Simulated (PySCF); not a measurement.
ethylene (C2H4), SMILES C=C. Heavy atoms are numbered as in [CH2:1]=[CH2:2]. Hydrogens are named by the atom that carries them.

Geometry: r2SCAN-D4/def2-TZVP.

Method: ωB97X/def2-TZVPD run with PySCF.

Mulliken values depend strongly on the basis, most of all with diffuse functions as here. ESP charges are fitted to the potential on shells at 1.4 to 2.0 van der Waals radii. Atomic charges (e), one atom of each kind:

```tsv
atom	ESP fit	Mulliken	meta-Löwdin	IAO
C1 (CH2)	-0.37	-0.52	-0.23	-0.30
H on C1	0.18	0.26	0.12	0.15
```
